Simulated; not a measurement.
Debugging a ranking of conformers of C₄H₇Cl, SMILES C/C=C/CCl (the Python package of the program (0.2.0)).

Script `conformers_c4h7cl.py`:
```python
import logging
import sys

import dft as az
from rdkit import Chem
from rdkit.Chem import AllChem

logging.basicConfig(stream=sys.stdout, format='%(name)s: %(message)s')
log = logging.getLogger('c4h7cl')
log.setLevel(logging.INFO)

rd = Chem.AddHs(Chem.MolFromSmiles('C/C=C/CCl'))
ids = list(AllChem.EmbedMultipleConfs(rd, numConfs=20, randomSeed=463, pruneRmsThresh=0.4))
field = [energy for _, energy in AllChem.MMFFOptimizeMoleculeConfs(rd)]
distinct = {round(e, 2): i for i, e in zip(ids, field)}
chosen = sorted(distinct.items())[:4]
found = []
for force_field, index in chosen:
    geometry = az.Crystal.molecule()
    for atom, xyz in zip(rd.GetAtoms(), rd.GetConformer(index).GetPositions()):
        geometry = geometry.atom(atom.GetSymbol(), xyz.round(5).tolist())
    model = (
        geometry.calculation()
        .basis(gaussian='cc-pVDZ')
        .correlation('MP2')
        .hubbard('C', 'p', u_eff=4.0)
    )
    found.append(model.run().report['free_energy_ev'])
log.info('conformer   MMFF (kcal/mol)   this level (kJ/mol)')
for (force_field, index), e in zip(chosen, found):
    log.info(f'{index:9d} {force_field - chosen[0][0]:17.2f} {96.485332 * (e - min(found)):17.3f}')
```

```console
$ python conformers_c4h7cl.py
Traceback (most recent call last):
  File "conformers_c4h7cl.py", line 28, in <module>
    found.append(model.run().report['free_energy_ev'])
                 ~~~~~~~~~^^
  ...
dft.RefusalError: invalid value for `basis.gaussian`: such a run doesn't read hamiltonian.hubbard; remove what it names
```
(Library frames cut from the traceback.)

Find the fault and give the corrected script.

The fault: a Hubbard U isn't read in a Gaussian basis. The change:

`conformers_c4h7cl.py`
```python
import logging
import sys

import dft as az
from rdkit import Chem
from rdkit.Chem import AllChem

logging.basicConfig(stream=sys.stdout, format='%(name)s: %(message)s')
log = logging.getLogger('c4h7cl')
log.setLevel(logging.INFO)

rd = Chem.AddHs(Chem.MolFromSmiles('C/C=C/CCl'))
ids = list(AllChem.EmbedMultipleConfs(rd, numConfs=20, randomSeed=463, pruneRmsThresh=0.4))
field = [energy for _, energy in AllChem.MMFFOptimizeMoleculeConfs(rd)]
distinct = {round(e, 2): i for i, e in zip(ids, field)}
chosen = sorted(distinct.items())[:4]
found = []
for force_field, index in chosen:
    geometry = az.Crystal.molecule()
    for atom, xyz in zip(rd.GetAtoms(), rd.GetConformer(index).GetPositions()):
        geometry = geometry.atom(atom.GetSymbol(), xyz.round(5).tolist())
    model = (
        geometry.calculation()
        .basis(gaussian='cc-pVDZ')
        .correlation('MP2')
    )
    found.append(model.run().report['free_energy_ev'])
log.info('conformer   MMFF (kcal/mol)   this level (kJ/mol)')
for (force_field, index), e in zip(chosen, found):
    log.info(f'{index:9d} {force_field - chosen[0][0]:17.2f} {96.485332 * (e - min(found)):17.3f}')
```

With that change:

```console
$ python conformers_c4h7cl.py
c4h7cl: conformer   MMFF (kcal/mol)   this level (kJ/mol)
c4h7cl:         1              0.00             0.000
c4h7cl:         2              1.91             4.089
```

The conformers keep their force-field geometries. Run time: 3.6 s on 1 thread of Arm Neoverse V2 (shared host), peak memory 0.31 GiB.
